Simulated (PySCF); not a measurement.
**C4H10O2: NMR shifts and electronic excitations**

Aim: predict the NMR shifts and electronic excitations of C4H10O2 (`CCOCOC`).

The runs use PySCF 2.14.0, with density-fitted response routines of our own; the level of theory stands in each step. All values are computed, except where a source is named. Atoms are numbered from 0 throughout.

### 1 The starting structure

16 atoms, charge 0, multiplicity 1; geometry from: GFN2-xTB, normal-mode sample at 300 K. It lies 0.78 eV above the xTB minimum.

Bonds of the start (Å): C0–C1 1.48, C1–O2 1.44, O2–C3 1.35, C3–O4 1.40, O4–C5 1.47, C0–H6 1.18, C0–H7 1.12, C0–H8 1.15, C1–H9 1.16, C1–H10 1.17, C3–H11 1.12, C3–H12 1.14, C5–H13 1.08, C5–H14 1.12, C5–H15 1.09.

### 2 Chemical shifts: PBE0/pcSseg-1

Job settings and geometry (Å):

```
{"job": {"kind": "nmr", "xc": "PBE0", "basis": "pcSseg-1"}, "charge": 0, "multiplicity": 1}
C     -2.308787    -0.639214     0.694713
C     -1.388863     0.166300    -0.139311
O     -0.151193     0.293609     0.588040
C      0.773356     1.091716     0.011071
O      1.505870     0.525031    -1.033267
C      2.393020    -0.461426    -0.391211
H     -1.816338    -1.707335     0.811154
H     -3.347522    -0.599737     0.272259
H     -2.383981    -0.103420     1.708217
H     -1.845474     1.205836    -0.368965
H     -1.232196    -0.225908    -1.230926
H      1.451269     1.325642     0.875609
H      0.361543     2.083164    -0.360219
H      2.989162    -0.902183    -1.177703
H      3.178459     0.072550     0.203714
H      1.940016    -1.232960     0.227175
```

With the program's defaults for keys left out, this is: GIAO PBE0/pcSseg-1 NMR shielding, non-relativistic, gas phase.

Launch:

```console
OMP_NUM_THREADS=1 python probes_run.py task.json out
```

The driver reads the jobs from task.json and runs them one after another.

What it wrote:

```text
coarse grid: 12720 points
cycle   1  E = -308.3065905101  dE =  4.714e-01  |g| = 6.955e-01  |ddm| = 3.207e+00
cycle   2  E = -308.2240852329  dE =  8.251e-02  |g| = 9.806e-01  |ddm| = 1.154e+00
cycle   3  E = -308.3951403357  dE = -1.711e-01  |g| = 6.429e-02  |ddm| = 7.170e-01
cycle   4  E = -308.3957367069  dE = -5.964e-04  |g| = 2.930e-02  |ddm| = 4.919e-02
cycle   5  E = -308.3959281607  dE = -1.915e-04  |g| = 7.012e-03  |ddm| = 2.364e-02
cycle   6  E = -308.3959367278  dE = -8.567e-06  |g| = 2.902e-03  |ddm| = 5.996e-03
final grid: 120968 points
cycle   7  E = -308.4532989833  dE = -1.497e-05  |g| = 1.411e-02  |ddm| = 2.106e-02
cycle   8  E = -308.4532547888  dE =  4.419e-05  |g| = 2.127e-02  |ddm| = 1.917e-02
cycle   9  E = -308.4533350028  dE = -8.021e-05  |g| = 1.310e-03  |ddm| = 1.185e-02
cycle  10  E = -308.4533353490  dE = -3.461e-07  |g| = 2.032e-04  |ddm| = 9.755e-04
cycle  11  E = -308.4533353536  dE = -4.696e-09  |g| = 1.218e-04  |ddm| = 2.232e-04
cycle  12  E = -308.4533353565  dE = -2.866e-09  |g| = 1.440e-05  |ddm| = 9.894e-05
cycle  13  E = -308.4533353566  dE = -4.115e-11  |g| = 4.296e-06  |ddm| = 1.378e-05
converged SCF energy = -308.4533353566

GIAO shielding tensors (ppm)
atom      isotropic    diamagn.    paramagn.     s11        s22        s33       span
  0 C      156.418     247.992     -91.573    143.569    154.849    170.837     27.268
  1 C      108.106     246.113    -138.007     70.647     98.670    155.002     84.356
  2 O      237.428     400.148    -162.720    195.836    249.152    267.297     71.461
  3 C       84.507     241.873    -157.365     58.690     84.287    110.545     51.855
  4 O      258.290     395.862    -137.572    206.761    279.066    289.043     82.282
  5 C      122.132     240.779    -118.647     78.175    103.808    184.413    106.238
  6 H       27.586      27.268       0.318     23.632     26.421     32.704      9.072
  7 H       29.105      26.739       2.366     25.659     26.595     35.060      9.400
  8 H       28.359      27.928       0.431     24.799     27.070     33.207      8.408
  9 H       27.328      29.814      -2.486     24.054     26.663     31.268      7.214
 10 H       26.187      30.038      -3.851     22.034     26.461     30.066      8.031
 11 H       26.543      30.286      -3.742     21.793     26.716     31.121      9.328
 12 H       26.130      28.998      -2.869     21.774     26.466     30.149      8.375
 13 H       28.200      27.992       0.208     24.625     25.810     34.164      9.539
 14 H       28.199      27.742       0.457     24.639     26.012     33.946      9.308
 15 H       27.777      30.134      -2.356     23.706     26.621     33.005      9.299
```

It took 16 s on 1 thread of Arm Neoverse V1, shared host; peak memory 0.71 GiB.

The references, computed at this level on geometries of the same kind, shield at (ppm): 1H TMS 31.72, 13C TMS 186.9, 17O H2O 336.1. Their shielding less the atom's gives the shift. The references are single molecules in the gas phase, so shifts against H2O, NH3 or PH3 are not on the usual liquid scales. Each atom is listed at this fixed geometry, with no averaging over motion; a spectrum would average atoms that exchange fast.

| atoms | environment | σ (ppm) | δ (ppm) |
| --- | --- | --- | --- |
| C3 | sp3 carbon bearing two oxygens | 84.5 | 102.4 |
| C1 | sp3 CH2 bonded to O | 108.1 | 78.8 |
| C5 | methyl carbon bonded to O | 122.1 | 64.8 |
| C0 | methyl carbon | 156.4 | 30.5 |
| H12 | hydrogen on an sp3 carbon bearing two oxygens | 26.13 | 5.59 |
| H10 | hydrogen on an sp3 CH2 bonded to O | 26.19 | 5.53 |
| H11 | hydrogen on an sp3 carbon bearing two oxygens | 26.54 | 5.17 |
| H9 | hydrogen on an sp3 CH2 bonded to O | 27.33 | 4.39 |
| H6 | hydrogen on a methyl carbon | 27.59 | 4.13 |
| H15 | hydrogen on a methyl carbon bonded to O | 27.78 | 3.94 |
| H14 | hydrogen on a methyl carbon bonded to O | 28.20 | 3.52 |
| H13 | hydrogen on a methyl carbon bonded to O | 28.20 | 3.52 |
| H8 | hydrogen on a methyl carbon | 28.36 | 3.36 |
| H7 | hydrogen on a methyl carbon | 29.10 | 2.61 |
| O2 | ether oxygen | 237.4 | 98.7 |
| O4 | ether oxygen | 258.3 | 77.8 |

Charges from the same density, by scheme (e):

| atoms | Mulliken | IAO | Hirshfeld | ESP fit |
| --- | --- | --- | --- | --- |
| C0 | -0.31 | -0.38 | -0.11 | -0.68 |
| C1 | -0.04 | -0.03 | 0.01 | 0.53 |
| O2 | -0.50 | -0.39 | -0.13 | -0.40 |
| C3 | 0.27 | 0.15 | 0.06 | 0.08 |
| O4 | -0.50 | -0.40 | -0.16 | -0.35 |
| C5 | -0.07 | -0.22 | -0.04 | -0.01 |

Mayer bond orders: C0–C1 1.05, C1–O2 0.89, O2–C3 0.99, C3–O4 0.97, O4–C5 0.92.

### 3 TDDFT and polarisability: CAM-B3LYP/def2-SVPD

Same as in step 2 but for these lines:

```diff
@@ -1,2 +1,2 @@
-{"job": {"kind": "nmr", "xc": "PBE0", "basis": "pcSseg-1"}, "charge": 0, "multiplicity": 1}
+{"job": {"kind": "uv", "xc": "CAM-B3LYP", "basis": "def2-SVPD", "nstates": 5, "ntriplets": 2}, "charge": 0, "multiplicity": 1}
 C     -2.308787    -0.639214     0.694713
```

Level: TDDFT CAM-B3LYP/def2-SVPD, vertical, gas phase, core orbitals frozen in the response.

What it wrote:

```text
coarse grid: 12720 points
cycle   1  E = -308.3244729480  dE =  5.284e-01  |g| = 7.208e-01  |ddm| = 4.926e+00
cycle   2  E = -308.2825257941  dE =  4.195e-02  |g| = 8.959e-01  |ddm| = 1.589e+00
cycle   3  E = -308.4240447251  dE = -1.415e-01  |g| = 5.231e-02  |ddm| = 8.306e-01
cycle   4  E = -308.4244877176  dE = -4.430e-04  |g| = 2.415e-02  |ddm| = 7.719e-02
cycle   5  E = -308.4246098823  dE = -1.222e-04  |g| = 7.646e-03  |ddm| = 3.291e-02
cycle   6  E = -308.4246203655  dE = -1.048e-05  |g| = 2.784e-03  |ddm| = 9.084e-03
cycle   7  E = -308.4246218479  dE = -1.482e-06  |g| = 3.382e-04  |ddm| = 2.691e-03
final grid: 120968 points
cycle   8  E = -308.4933623216  dE = -3.122e-05  |g| = 3.589e-03  |ddm| = 5.736e-02
cycle   9  E = -308.4933619196  dE =  4.020e-07  |g| = 4.120e-03  |ddm| = 9.322e-03
cycle  10  E = -308.4933650893  dE = -3.170e-06  |g| = 3.452e-04  |ddm| = 3.935e-03
cycle  11  E = -308.4933651101  dE = -2.081e-08  |g| = 1.803e-04  |ddm| = 5.982e-04
cycle  12  E = -308.4933651175  dE = -7.443e-09  |g| = 2.415e-05  |ddm| = 2.415e-04
cycle  13  E = -308.4933651176  dE = -9.265e-11  |g| = 1.352e-05  |ddm| = 3.612e-05
converged SCF energy = -308.4933651176

Static polarisability (au): isotropic 63.788, principal 57.472 61.253 72.640

Singlet excitations
state   eV       nm        f      main configurations
  1   7.7333    160.3   0.01256   H->L 0.84
  2   7.9318    156.3   0.00907   H-1->L 0.58, H-1->L+1 0.24
  3   8.3524    148.4   0.02446   H-1->L+2 0.43, H-1->L+4 0.24, H-1->L+1 0.12
  4   8.4595    146.6   0.02922   H->L+2 0.43, H->L+1 0.29, H->L+3 0.13
  5   8.4706    146.4   0.03934   H->L+2 0.41, H->L+1 0.22, H->L+3 0.15

Triplet excitations (Tamm-Dancoff, eV): 7.5087 7.7294
```

Wall time 34 s (1 thread of Arm Neoverse V1, shared host); peak memory 0.94 GiB.

The orbitals next to the gap, with their largest atomic shares:

| orbital | eV | atoms |
| --- | --- | --- |
| HOMO−3 | -11.15 | C0 22 %, C1 13 %, O4 10 % |
| HOMO−2 | -10.23 | O2 31 %, C3 19 %, O4 16 % |
| HOMO−1 | -9.52 | O4 63 %, C5 10 %, O2 7 % |
| HOMO | -9.38 | O2 46 %, C1 17 %, H10 8 % |
| LUMO | 1.35 | C0 16 %, C1 13 %, C5 13 % |
| LUMO+1 | 1.78 | C5 19 %, C0 12 %, H14 10 % |
| LUMO+2 | 1.98 | O4 14 %, H12 14 %, C3 10 % |

With each of the 5 states as a Gaussian band of 0.4 eV half-width at 1/e, the curve within the window shown has maxima at 147 nm (ε 3,800) L/(mol cm). Beyond the last state computed it falls off for lack of states. The curve at chosen wavelengths:

```json
{"nm": "141", "ε (L/mol/cm)": "1891"}
{"nm": "142", "ε (L/mol/cm)": "2376"}
{"nm": "144", "ε (L/mol/cm)": "3257"}
{"nm": "145", "ε (L/mol/cm)": "3570"}
{"nm": "146", "ε (L/mol/cm)": "3759"}
{"nm": "147", "ε (L/mol/cm)": "3810"}
{"nm": "149", "ε (L/mol/cm)": "3540"}
{"nm": "150", "ε (L/mol/cm)": "3269"}
{"nm": "151", "ε (L/mol/cm)": "2952"}
{"nm": "153", "ε (L/mol/cm)": "2303"}
{"nm": "154", "ε (L/mol/cm)": "2014"}
{"nm": "155", "ε (L/mol/cm)": "1762"}
{"nm": "156", "ε (L/mol/cm)": "1550"}
{"nm": "158", "ε (L/mol/cm)": "1223"}
{"nm": "159", "ε (L/mol/cm)": "1094"}
{"nm": "160", "ε (L/mol/cm)": "979"}
{"nm": "161", "ε (L/mol/cm)": "872"}
{"nm": "163", "ε (L/mol/cm)": "672"}
{"nm": "164", "ε (L/mol/cm)": "579"}
{"nm": "165", "ε (L/mol/cm)": "491"}
{"nm": "167", "ε (L/mol/cm)": "335"}
{"nm": "168", "ε (L/mol/cm)": "270"}
{"nm": "169", "ε (L/mol/cm)": "213"}
{"nm": "170", "ε (L/mol/cm)": "165"}
{"nm": "172", "ε (L/mol/cm)": "95"}
{"nm": "173", "ε (L/mol/cm)": "70"}
```

Ground-state properties from the same run:

| property | computed |
| --- | --- |
| dipole moment (D) | 0.56 |
| polarisability (Å³) | 9.45 |
| HOMO–LUMO gap (eV) | 10.73 |
| −ε(HOMO) (eV) | 9.38 |

### 4 Summary of results

| quantity | value |
| --- | --- |
| 13C shifts against TMS (PBE0/pcSseg-1) | 102.4, 78.8, 64.8, 30.5 ppm |
| 1H shifts against TMS (PBE0/pcSseg-1) | 5.59, 5.53, 5.17, 4.39, 4.13, 3.94, 3.52, 3.52, 3.36, 2.61 ppm |
| 17O shifts against H2O (PBE0/pcSseg-1) | 98.7, 77.8 ppm |
| lowest singlet (CAM-B3LYP/def2-SVPD) | 7.73 eV (160 nm), f = 0.013 |
| brightest single state of those computed | state 5, 8.47 eV, f = 0.039 |
| lowest triplet | 7.51 eV |

In words: Shifts at one fixed geometry are not the observed spectrum, which averages over the motion. At PBE0/pcSseg-1: The widest tensor belongs to C5: span 106 ppm, with a paramagnetic part of -119 ppm. The lowest singlet, at 7.73 eV, is HOMO→LUMO 0.84 and is weak; of the 5 states computed, the strongest absorption comes from states 4 to 5 together at 8.47 eV (the last computed, so partners may be missing). The lowest triplet lies 0.22 eV below the lowest singlet (triplets in Tamm-Dancoff, singlets in full TDDFT).
